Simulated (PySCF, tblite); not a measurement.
# C₅H₆: deprotonation

What do calculations give for the deprotonation of C₅H₆ (`C1=CCC=C1`)?

Computed with tblite 0.8.0 and PySCF 2.14.0 and routines of our own; the level stands in each step. Atoms count from 0.

### 1 The system as given

11 atoms, charge 0, multiplicity 1; geometry from: start built from the parent or by distance geometry.

### 2 Relaxing the molecule with GFN2-xTB

The job: settings as JSON, then the geometry in Å.

```
{"job": {"kind": "relax", "xc": "GFN2-xTB", "basis": "xTB"}, "charge": 0, "multiplicity": 1}
C     -1.014200     0.751500    -0.217800
C      0.225900     1.128900    -0.159700
C      1.134400    -0.055000     0.137800
C      0.128600    -1.144700     0.182900
C     -1.098500    -0.688700     0.014300
H     -1.875600     1.419700    -0.410300
H      0.567400     2.140900    -0.269800
H      1.731400     0.081600     1.052600
H      1.778200    -0.108100    -0.783200
H      0.420100    -2.186000     0.397500
H     -1.986700    -1.334800     0.003700
```

Launch:

```bash
OMP_NUM_THREADS=1 python redox_run.py task.json out
```

This one command runs all jobs of the session in turn.

Output:

```text
step      E/eV     max force
  0    -372.97082    3.136
  1    -373.05300    2.401
  2    -373.12650    0.628
  3    -373.14794    0.359
  4    -373.16457    0.419
  5    -373.17078    0.259
  6    -373.17487    0.229
  7    -373.17998    0.301
  8    -373.18324    0.190
  9    -373.18442    0.094
 10    -373.18488    0.060
 11    -373.18533    0.071
 12    -373.18565    0.062
 13    -373.18583    0.038
 14    -373.18597    0.031
 15    -373.18615    0.050
 16    -373.18632    0.054
 17    -373.18644    0.040
 18    -373.18655    0.032
 19    -373.18668    0.047
 20    -373.18682    0.049
 21    -373.18693    0.032
 22    -373.18699    0.022
 23    -373.18703    0.023
 24    -373.18709    0.032
 25    -373.18713    0.027
 26    -373.18717    0.018
 27    -373.18719    0.018
 28    -373.18720    0.018
 29    -373.18722    0.017
 30    -373.18723    0.009
```

Along the way:

```tsv
step	energy from step 0 (eV)	largest force (eV/Å)
0	0.0000	3.1359
1	-0.0822	2.4013
2	-0.1557	0.6280
3	-0.1771	0.3592
4	-0.1938	0.4186
5	-0.2000	0.2592
6	-0.2040	0.2292
7	-0.2092	0.3007
8	-0.2124	0.1900
9	-0.2136	0.0943
10	-0.2141	0.0601
11	-0.2145	0.0707
12	-0.2148	0.0616
13	-0.2150	0.0383
14	-0.2151	0.0309
15	-0.2153	0.0498
16	-0.2155	0.0541
17	-0.2156	0.0400
18	-0.2157	0.0325
19	-0.2159	0.0474
20	-0.2160	0.0493
21	-0.2161	0.0316
22	-0.2162	0.0221
23	-0.2162	0.0229
24	-0.2163	0.0322
25	-0.2163	0.0267
26	-0.2163	0.0185
27	-0.2164	0.0176
28	-0.2164	0.0180
29	-0.2164	0.0173
30	-0.2164	0.0093
```

Close pairs (by a distance rule), those that changed most:

```tsv
bond	before (Å)	after (Å)	change (Å)
C0–C1	1.298	1.339	+0.041
C2–H8	1.125	1.092	-0.033
C0–H5	1.107	1.076	-0.031
C1–C2	1.522	1.493	-0.028
C3–H9	1.102	1.075	-0.028
C4–H10	1.098	1.075	-0.023
C3–C4	1.320	1.339	+0.019
C0–C4	1.461	1.448	-0.013
```

The final coordinates are the input of the step that follows.

### 3 Infrared spectrum with GFN2-xTB

The job: settings as JSON, then the geometry in Å.

```
{"job": {"kind": "ir", "xc": "GFN2-xTB", "basis": "xTB"}, "charge": 0, "multiplicity": 1}
C     -1.044340     0.740822    -0.208516
C      0.230080     1.148371    -0.159491
C      1.117345    -0.024988     0.097002
C      0.146086    -1.155699     0.184137
C     -1.096409    -0.690505     0.004188
H     -1.912518     1.353146    -0.376423
H      0.603006     2.149203    -0.278853
H      1.689861     0.092048     1.019812
H      1.839377    -0.172196    -0.709140
H      0.445202    -2.171867     0.365413
H     -2.006842    -1.262995     0.009943
```

Output:

```text
mode    cm-1     km/mol
  1     328.1     14.66
  2     504.6      0.00
  3     705.7     30.96
  4     766.2      0.01
  5     773.2      0.14
  6     785.6      1.97
  7     871.0      0.03
  8     878.8      0.00
  9     908.6      0.76
 10     982.1     11.23
 11    1021.9      7.95
 12    1052.8      0.00
 13    1067.5      3.08
 14    1098.7      0.01
 15    1120.1      4.16
 16    1223.4      4.14
 17    1266.5      0.95
 18    1343.3      0.00
 19    1394.9     26.51
 20    1554.7     13.30
 21    1641.7      0.08
 22    2952.6     17.89
 23    2977.0     18.18
 24    3120.7      2.40
 25    3125.8     45.11
 26    3137.4     97.17
 27    3142.8     12.72
ZPE 237.732  H(298)-E 251.265  G(298)-E 169.555 kJ/mol  S 274.06 J/(mol K)
```

Which atoms move in the most intense modes:

```tsv
cm⁻¹	km/mol	atoms
328	14.7	H8 25 %, H7 25 %, C3 14 %, C1 14 %
706	31.0	H9 23 %, H6 23 %, C2 12 %, H10 10 %
1395	26.5	H7 44 %, H8 44 %
1555	13.3	C1 26 %, C3 26 %, C0 20 %, C4 20 %
2953	17.9	H7 47 %, H8 44 %
2977	18.2	H8 49 %, H7 46 %
3126	45.1	H10 28 %, H9 25 %, H6 20 %, H5 20 %
3137	97.2	H6 39 %, H9 33 %, H5 11 %
```

### 4 Relaxing the molecule at PBE0-D3(BJ)/ma-def2-SVP

The job, as its differences from that of step 3:

```diff
@@ -1,2 +1,2 @@
-{"job": {"kind": "ir", "xc": "GFN2-xTB", "basis": "xTB"}, "charge": 0, "multiplicity": 1}
+{"job": {"xc": "PBE0", "basis": "ma-def2-SVP", "d3": "d3bj", "grid": 1, "kind": "geom"}, "charge": 0, "multiplicity": 1}
 C     -1.044340     0.740822    -0.208516
```

Output:

```text
step   0  E = -193.73688077  max force = 0.013523
step   1  E = -193.73860274  max force = 0.002900
step   2  E = -193.73861659  max force = 0.000043
optimisation converged
```

Run time: 9.9 s. Hardware: 1 thread of Arm Neoverse V2, shared host.

Relaxation path:

```tsv
step	energy from step 0 (eV)	largest force component (eV/Å)
0	0.0000	0.6954
1	-0.0469	0.1491
2	-0.0472	0.0022
```

Close pairs (by a distance rule), those that changed most:

```tsv
bond	before (Å)	after (Å)	change (Å)
C3–H9	1.075	1.091	+0.016
C4–H10	1.075	1.092	+0.016
C1–H6	1.075	1.091	+0.016
C0–H5	1.076	1.092	+0.016
C0–C4	1.448	1.463	+0.015
C2–H8	1.092	1.106	+0.014
C2–H7	1.092	1.106	+0.014
C3–C4	1.339	1.352	+0.013
```

The next job starts from the end point, and lists it.

```tsv
at the end point	value
point group (found at 0.08 Å tolerance)	C2v
rotational constants (GHz, main isotopes)	8.462, 8.260, 4.291
dipole moment (D)	0.57
```

### 5 Harmonic vibrations (C5H6): PBE0-D3(BJ)/ma-def2-SVP

The job: settings as JSON, then the geometry in Å.

```
{"job": {"xc": "PBE0", "basis": "ma-def2-SVP", "d3": "d3bj", "grid": 2, "kind": "hessian"}, "charge": 0, "multiplicity": 1}
C     -1.051987     0.747693    -0.207103
C      0.234954     1.158640    -0.159271
C      1.114800    -0.024190     0.094107
C      0.153005    -1.166297     0.184042
C     -1.103048    -0.698982     0.006479
H     -1.923889     1.382442    -0.377265
H      0.597940     2.180128    -0.282299
H      1.706400     0.092008     1.021787
H      1.855245    -0.169793    -0.714926
H      0.443358    -2.202278     0.365133
H     -2.018397    -1.294012     0.017968
```

Output:

```text
coarse grid: 9152 points
cycle   1  E = -193.6781648903  dE =  6.417e-01  |g| = 3.181e-01  |ddm| = 5.031e+00
cycle   2  E = -193.6715886188  dE =  6.576e-03  |g| = 3.657e-01  |ddm| = 1.613e+00
cycle   3  E = -193.7085095366  dE = -3.692e-02  |g| = 2.597e-02  |ddm| = 9.883e-01
cycle   4  E = -193.7085133740  dE = -3.837e-06  |g| = 2.513e-02  |ddm| = 8.460e-02
cycle   5  E = -193.7086763767  dE = -1.630e-04  |g| = 5.321e-03  |ddm| = 3.810e-02
cycle   6  E = -193.7086838676  dE = -7.491e-06  |g| = 4.488e-04  |ddm| = 1.593e-02
final grid: 88272 points
cycle   7  E = -193.7386216714  dE = -1.762e-05  |g| = 6.239e-03  |ddm| = 1.521e-01
cycle   8  E = -193.7386181536  dE =  3.518e-06  |g| = 7.345e-03  |ddm| = 2.919e-02
cycle   9  E = -193.7386327263  dE = -1.457e-05  |g| = 2.454e-04  |ddm| = 1.864e-02
cycle  10  E = -193.7386327340  dE = -7.705e-09  |g| = 1.686e-04  |ddm| = 6.548e-04
cycle  11  E = -193.7386327414  dE = -7.475e-09  |g| = 3.180e-05  |ddm| = 3.037e-04
cycle  12  E = -193.7386327417  dE = -2.747e-10  |g| = 4.854e-06  |ddm| = 8.850e-05
cycle  13  E = -193.7386327417  dE = -5.969e-12  |g| = 1.809e-06  |ddm| = 9.710e-06
converged SCF energy = -193.7386327417

mode    cm-1
  1     332.7
  2     526.6
  3     677.7
  4     716.4
  5     810.6
  6     812.1
  7     902.0
  8     947.0
  9     960.0
 10     961.4
 11     977.3
 12    1036.7
 13    1097.0
 14    1104.7
 15    1122.0
 16    1261.7
 17    1327.9
 18    1366.2
 19    1413.4
 20    1585.7
 21    1665.3
 22    3047.9
 23    3091.1
 24    3222.9
 25    3232.5
 26    3250.5
 27    3255.8
ZPE 243.470  H(298)-E 256.900  G(298)-E 175.282 kJ/mol  S 273.75 J/(mol K)
```

Run time: 2.8 min. Hardware: 1 thread of Arm Neoverse V2, shared host; peak memory 1.7 GiB.

Zero-point energy 243.47 kJ/mol (xTB gave 237.73).

### 6 Single point (C5H6): wB97X-D3(BJ)/ma-def2-TZVP

Geometry: PBE0-D3(BJ)/ma-def2-SVP.

The job, as its differences from that of step 5:

```diff
@@ -1,2 +1,2 @@
-{"job": {"xc": "PBE0", "basis": "ma-def2-SVP", "d3": "d3bj", "grid": 2, "kind": "hessian"}, "charge": 0, "multiplicity": 1}
+{"job": {"kind": "sp", "xc": "wB97X", "basis": "ma-def2-TZVP", "d3": "d3bj", "grid": 2}, "charge": 0, "multiplicity": 1}
 C     -1.051987     0.747693    -0.207103
```

Output:

```text
coarse grid: 9152 points
cycle   1  E = -194.2664275429  dE =  9.588e-01  |g| = 2.442e-01  |ddm| = 2.554e+00
cycle   2  E = -194.2818284002  dE = -1.540e-02  |g| = 1.316e-01  |ddm| = 4.579e-01
cycle   3  E = -194.2859885854  dE = -4.160e-03  |g| = 3.740e-02  |ddm| = 1.618e-01
cycle   4  E = -194.2864231603  dE = -4.346e-04  |g| = 9.242e-03  |ddm| = 7.982e-02
cycle   5  E = -194.2864467659  dE = -2.361e-05  |g| = 4.147e-03  |ddm| = 1.668e-02
cycle   6  E = -194.2864534034  dE = -6.638e-06  |g| = 8.575e-04  |ddm| = 8.216e-03
final grid: 88272 points
cycle   7  E = -194.2703753996  dE = -3.632e-05  |g| = 2.355e-03  |ddm| = 6.769e-02
cycle   8  E = -194.2703762731  dE = -8.735e-07  |g| = 1.637e-03  |ddm| = 6.514e-03
cycle   9  E = -194.2703768924  dE = -6.193e-07  |g| = 2.767e-04  |ddm| = 1.617e-03
cycle  10  E = -194.2703769171  dE = -2.466e-08  |g| = 1.544e-04  |ddm| = 6.643e-04
cycle  11  E = -194.2703769240  dE = -6.874e-09  |g| = 3.123e-05  |ddm| = 1.797e-04
converged SCF energy = -194.2703769240
```

It took 8.1 s on 1 thread of Arm Neoverse V2, shared host; peak memory 0.66 GiB.

### 7 Relaxing the molecule with GFN2-xTB

This step treats C₅H₅−, `c1cc[cH-]c1`.

The job: settings as JSON, then the geometry in Å.

```
{"job": {"kind": "relax", "xc": "GFN2-xTB", "basis": "xTB"}, "charge": -1, "multiplicity": 1}
C     -1.035700     0.741600    -0.212400
C      0.224200     1.167300    -0.182300
C      1.132200    -0.031800     0.097300
C      0.150500    -1.151700     0.163400
C     -1.106300    -0.702800     0.017800
H     -1.934900     1.380700    -0.386000
H      0.598400     2.186000    -0.293300
H      1.866700    -0.160800    -0.709900
H      0.452400    -2.209100     0.363900
H     -2.027800    -1.296700     0.023300
```

Output:

```text
step      E/eV     max force
  0    -363.12914    3.782
  1    -363.51115    2.055
  2    -363.65617    1.563
  3    -363.85218    1.538
  4    -364.02849    1.053
  5    -364.12253    0.842
  6    -364.19545    0.680
  7    -364.25132    0.575
  8    -364.27410    0.495
  9    -364.29637    0.452
 10    -364.31980    0.445
 11    -364.34054    0.563
 12    -364.35224    0.255
 13    -364.35649    0.163
 14    -364.35915    0.114
 15    -364.36073    0.124
 16    -364.36169    0.103
 17    -364.36257    0.081
 18    -364.36327    0.064
 19    -364.36372    0.051
 20    -364.36396    0.050
 21    -364.36410    0.032
 22    -364.36416    0.015
 23    -364.36417    0.008
```

Along the way:

```tsv
step	energy from step 0 (eV)	largest force (eV/Å)
0	0.0000	3.7821
1	-0.3820	2.0553
2	-0.5270	1.5626
3	-0.7230	1.5377
4	-0.8993	1.0529
5	-0.9934	0.8421
6	-1.0663	0.6804
7	-1.1222	0.5748
8	-1.1450	0.4946
9	-1.1672	0.4522
10	-1.1907	0.4452
11	-1.2114	0.5632
12	-1.2231	0.2555
13	-1.2274	0.1635
14	-1.2300	0.1144
15	-1.2316	0.1237
16	-1.2326	0.1031
17	-1.2334	0.0808
18	-1.2341	0.0642
19	-1.2346	0.0507
20	-1.2348	0.0504
21	-1.2350	0.0317
22	-1.2350	0.0146
23	-1.2350	0.0078
```

Close pairs (by a distance rule), those that changed most:

```tsv
bond	before (Å)	after (Å)	change (Å)
C1–C2	1.530	1.394	-0.136
C2–C3	1.491	1.394	-0.097
C0–C4	1.464	1.394	-0.071
C0–C1	1.330	1.394	+0.063
C3–C4	1.342	1.394	+0.051
C3–H8	1.118	1.087	-0.031
C0–H5	1.117	1.087	-0.030
C2–H7	1.099	1.087	-0.012
```

The end geometry stands in the next job.

### 8 Vibrational analysis with GFN2-xTB

The job: settings as JSON, then the geometry in Å.

```
{"job": {"kind": "ir", "xc": "GFN2-xTB", "basis": "xTB"}, "charge": -1, "multiplicity": 1}
C     -1.102559     0.718797    -0.176283
C      0.234956     1.091859    -0.294546
C      1.015898    -0.054576    -0.160006
C      0.160426    -1.136304     0.040607
C     -1.148619    -0.658466     0.030985
H     -1.959407     1.385314    -0.235090
H      0.604120     2.100483    -0.462009
H      2.101441    -0.097681    -0.205353
H      0.461284    -2.171473     0.181042
H     -2.047793    -1.255295     0.162463
```

Output:

```text
mode    cm-1     km/mol
  1     562.7      0.00
  2     562.8      0.00
  3     743.0      0.00
  4     743.7      0.00
  5     753.7      0.67
  6     775.8      0.00
  7     776.1      0.00
  8     816.6      0.00
  9     816.6      0.00
 10    1069.8      0.01
 11    1069.8      0.00
 12    1108.6      0.00
 13    1108.8      0.00
 14    1225.1      0.00
 15    1249.5      0.00
 16    1447.1      0.00
 17    1447.4      0.00
 18    1490.4     49.95
 19    1490.5     50.13
 20    2936.0      1.35
 21    2936.5      1.51
 22    2952.9    766.64
 23    2954.2    767.67
 24    2998.6      0.05
ZPE 203.583  H(298)-E 216.449  G(298)-E 140.152 kJ/mol  S 255.90 J/(mol K)
```

The strongest bands and the atoms that carry them (share of the mass-weighted mode):

```tsv
cm⁻¹	km/mol	atoms
754	0.7	H8 20 %, H6 19 %, H7 18 %, H9 18 %
1490	50.0	C2 20 %, C4 17 %, C0 17 %, C1 12 %
1490	50.1	C3 19 %, C1 19 %, C0 15 %, C4 14 %
2936	1.4	H7 36 %, H8 33 %, H9 14 %
2936	1.5	H5 37 %, H9 24 %, H6 24 %
2953	766.6	H7 33 %, H5 26 %, H9 24 %
2954	767.7	H6 35 %, H8 34 %, H9 12 %, H5 11 %
```

### 9 Geometry optimisation at PBE0-D3(BJ)/ma-def2-SVP

This step treats C5H5−, `c1cc[cH-]c1`.

The job, as its differences from that of step 8:

```diff
@@ -1,2 +1,2 @@
-{"job": {"kind": "ir", "xc": "GFN2-xTB", "basis": "xTB"}, "charge": -1, "multiplicity": 1}
+{"job": {"xc": "PBE0", "basis": "ma-def2-SVP", "d3": "d3bj", "grid": 1, "kind": "geom"}, "charge": -1, "multiplicity": 1}
 C     -1.102559     0.718797    -0.176283
```

Output:

```text
step   0  E = -193.16451613  max force = 0.018650
step   1  E = -193.16674143  max force = 0.000773
step   2  E = -193.16674406  max force = 0.000020
optimisation converged
```

Wall time 8.5 s (1 thread of Arm Neoverse V2, shared host).

The steps of the relaxation:

```tsv
step	energy from step 0 (eV)	largest force component (eV/Å)
0	0.0000	0.9590
1	-0.0606	0.0397
2	-0.0606	0.0010
```

Distances of close pairs at the start and the end, largest changes first:

```tsv
bond	before (Å)	after (Å)	change (Å)
C0–C4	1.394	1.415	+0.021
C0–C1	1.394	1.415	+0.021
C3–C4	1.394	1.414	+0.021
C2–C3	1.394	1.415	+0.021
C1–C2	1.394	1.414	+0.021
C1–H6	1.087	1.095	+0.008
C3–H8	1.087	1.095	+0.008
C0–H5	1.087	1.095	+0.008
```

The next job starts from the end point, and lists it.

```tsv
at the end point	value
point group (found at 0.08 Å tolerance)	D5h
rotational constants (GHz, main isotopes)	8.907, 8.906, 4.453
```

### 10 Harmonic vibrations (C5H5−, c1cc[cH-]c1): PBE0-D3(BJ)/ma-def2-SVP

The job: settings as JSON, then the geometry in Å.

```
{"job": {"xc": "PBE0", "basis": "ma-def2-SVP", "d3": "d3bj", "grid": 2, "kind": "hessian"}, "charge": -1, "multiplicity": 1}
C     -1.116741     0.729503    -0.177363
C      0.240826     1.108893    -0.295805
C      1.033260    -0.054860    -0.159785
C      0.165534    -1.153531     0.042434
C     -1.163233    -0.668754     0.031694
H     -1.979972     1.400324    -0.236909
H      0.612861     2.124886    -0.463268
H      2.126397    -0.097789    -0.203709
H      0.469186    -2.196021     0.182812
H     -2.068795    -1.270137     0.162163
```

Output:

```text
coarse grid: 8536 points
cycle   1  E = -193.0281102025  dE =  6.954e-01  |g| = 5.686e-01  |ddm| = 4.975e+00
cycle   2  E = -192.9045482907  dE =  1.236e-01  |g| = 8.954e-01  |ddm| = 8.910e+00
cycle   3  E = -193.1370548289  dE = -2.325e-01  |g| = 1.788e-02  |ddm| = 7.105e+00
cycle   4  E = -193.1371205475  dE = -6.572e-05  |g| = 5.023e-03  |ddm| = 4.846e-02
cycle   5  E = -193.1371268547  dE = -6.307e-06  |g| = 4.329e-04  |ddm| = 2.733e-02
final grid: 82904 points
cycle   6  E = -193.1667623424  dE = -1.292e-05  |g| = 6.373e-03  |ddm| = 1.597e-01
cycle   7  E = -193.1667526590  dE =  9.683e-06  |g| = 8.759e-03  |ddm| = 5.229e-02
cycle   8  E = -193.1667743422  dE = -2.168e-05  |g| = 2.008e-04  |ddm| = 3.232e-02
cycle   9  E = -193.1667743474  dE = -5.242e-09  |g| = 1.530e-04  |ddm| = 1.058e-03
cycle  10  E = -193.1667743539  dE = -6.459e-09  |g| = 2.950e-05  |ddm| = 5.001e-04
cycle  11  E = -193.1667743541  dE = -2.555e-10  |g| = 1.162e-06  |ddm| = 2.199e-04
cycle  12  E = -193.1667743541  dE = -1.137e-13  |g| = 1.703e-07  |ddm| = 2.576e-05
converged SCF energy = -193.1667743541

mode    cm-1
  1     630.9
  2     630.9
  3     649.0
  4     649.1
  5     654.7
  6     808.8
  7     808.8
  8     836.6
  9     836.6
 10    1017.2
 11    1017.3
 12    1052.0
 13    1052.0
 14    1173.0
 15    1259.6
 16    1427.5
 17    1427.6
 18    1477.8
 19    1477.9
 20    3160.8
 21    3160.8
 22    3184.9
 23    3184.9
 24    3204.9
ZPE 208.052  H(298)-E 221.022  G(298)-E 144.499 kJ/mol  S 256.66 J/(mol K)
```

Run time: 2.3 min. Hardware: 1 thread of Arm Neoverse V2, shared host; peak memory 1.6 GiB.

Zero-point energy 208.05 kJ/mol (xTB gave 203.58).

### 11 Single point (C₅H₅−, c1cc[cH-]c1): wB97X-D3(BJ)/ma-def2-TZVP

Geometry: PBE0-D3(BJ)/ma-def2-SVP.

The job, as its differences from that of step 10:

```diff
@@ -1,2 +1,2 @@
-{"job": {"xc": "PBE0", "basis": "ma-def2-SVP", "d3": "d3bj", "grid": 2, "kind": "hessian"}, "charge": -1, "multiplicity": 1}
+{"job": {"kind": "sp", "xc": "wB97X", "basis": "ma-def2-TZVP", "d3": "d3bj", "grid": 2}, "charge": -1, "multiplicity": 1}
 C     -1.116741     0.729503    -0.177363
```

Output:

```text
coarse grid: 8536 points
cycle   1  E = -193.6344856145  dE =  9.642e-01  |g| = 4.594e-01  |ddm| = 2.675e+00
cycle   2  E = -193.6605159075  dE = -2.603e-02  |g| = 4.260e-01  |ddm| = 8.160e-01
cycle   3  E = -193.7053848292  dE = -4.487e-02  |g| = 2.478e-02  |ddm| = 6.253e-01
cycle   4  E = -193.7057429643  dE = -3.581e-04  |g| = 4.601e-03  |ddm| = 1.870e-01
cycle   5  E = -193.7057616781  dE = -1.871e-05  |g| = 1.362e-03  |ddm| = 4.993e-02
cycle   6  E = -193.7057639357  dE = -2.258e-06  |g| = 4.090e-04  |ddm| = 1.730e-02
final grid: 82904 points
cycle   7  E = -193.6895930812  dE = -3.145e-05  |g| = 2.154e-03  |ddm| = 6.327e-02
cycle   8  E = -193.6895937475  dE = -6.663e-07  |g| = 1.651e-03  |ddm| = 1.139e-02
cycle   9  E = -193.6895943946  dE = -6.471e-07  |g| = 1.845e-04  |ddm| = 1.872e-03
cycle  10  E = -193.6895944093  dE = -1.472e-08  |g| = 3.567e-05  |ddm| = 1.634e-03
cycle  11  E = -193.6895944099  dE = -5.997e-10  |g| = 1.426e-05  |ddm| = 3.615e-04
converged SCF energy = -193.6895944099
```

Wall time 7 s (1 thread of Arm Neoverse V2, shared host); peak memory 0.66 GiB.

### 12 Single point (C5H6): wB97X-D3(BJ)/ma-def2-TZVP in toluene

Geometry: PBE0-D3(BJ)/ma-def2-SVP.

The job: settings as JSON, then the geometry in Å.

```
{"job": {"kind": "sp", "xc": "wB97X", "basis": "ma-def2-TZVP", "d3": "d3bj", "grid": 2, "solvent": "toluene"}, "charge": 0, "multiplicity": 1}
C     -1.051987     0.747693    -0.207103
C      0.234954     1.158640    -0.159271
C      1.114800    -0.024190     0.094107
C      0.153005    -1.166297     0.184042
C     -1.103048    -0.698982     0.006479
H     -1.923889     1.382442    -0.377265
H      0.597940     2.180128    -0.282299
H      1.706400     0.092008     1.021787
H      1.855245    -0.169793    -0.714926
H      0.443358    -2.202278     0.365133
H     -2.018397    -1.294012     0.017968
```

Output:

```text
final grid: 88272 points
cycle   1  E = -194.2721206368  dE = -6.994e-05  |g| = 6.539e-03  |ddm| = 1.436e-01
cycle   2  E = -194.2721283990  dE = -7.762e-06  |g| = 4.937e-03  |ddm| = 2.888e-02
cycle   3  E = -194.2721344720  dE = -6.073e-06  |g| = 7.278e-04  |ddm| = 4.542e-03
cycle   4  E = -194.2721347234  dE = -2.514e-07  |g| = 4.541e-04  |ddm| = 3.062e-03
cycle   5  E = -194.2721347938  dE = -7.036e-08  |g| = 5.622e-05  |ddm| = 9.099e-04
cycle   6  E = -194.2721347957  dE = -1.869e-09  |g| = 1.331e-05  |ddm| = 4.890e-04
converged SCF energy = -194.2721347957
```

Run time: 7.3 s. Hardware: 1 thread of Arm Neoverse V2, shared host; peak memory 0.79 GiB.

### 13 Single point (C5H5−, c1cc[cH-]c1): wB97X-D3(BJ)/ma-def2-TZVP in toluene

Geometry: PBE0-D3(BJ)/ma-def2-SVP.

The job: settings as JSON, then the geometry in Å.

```
{"job": {"kind": "sp", "xc": "wB97X", "basis": "ma-def2-TZVP", "d3": "d3bj", "grid": 2, "solvent": "toluene"}, "charge": -1, "multiplicity": 1}
C     -1.116741     0.729503    -0.177363
C      0.240826     1.108893    -0.295805
C      1.033260    -0.054860    -0.159785
C      0.165534    -1.153531     0.042434
C     -1.163233    -0.668754     0.031694
H     -1.979972     1.400324    -0.236909
H      0.612861     2.124886    -0.463268
H      2.126397    -0.097789    -0.203709
H      0.469186    -2.196021     0.182812
H     -2.068795    -1.270137     0.162163
```

Output:

```text
final grid: 82904 points
cycle   1  E = -193.7422676210  dE = -5.877e-04  |g| = 2.017e-02  |ddm| = 3.117e-01
cycle   2  E = -193.7423315701  dE = -6.395e-05  |g| = 1.584e-02  |ddm| = 5.599e-02
cycle   3  E = -193.7423958024  dE = -6.423e-05  |g| = 1.444e-03  |ddm| = 1.500e-02
cycle   4  E = -193.7423975120  dE = -1.710e-06  |g| = 1.015e-04  |ddm| = 1.451e-02
cycle   5  E = -193.7423975186  dE = -6.637e-09  |g| = 2.802e-05  |ddm| = 2.224e-03
converged SCF energy = -193.7423975186
```

It took 5.8 s on 1 thread of Arm Neoverse V2, shared host; peak memory 0.77 GiB.

(Part 1 of 3 ends here.)
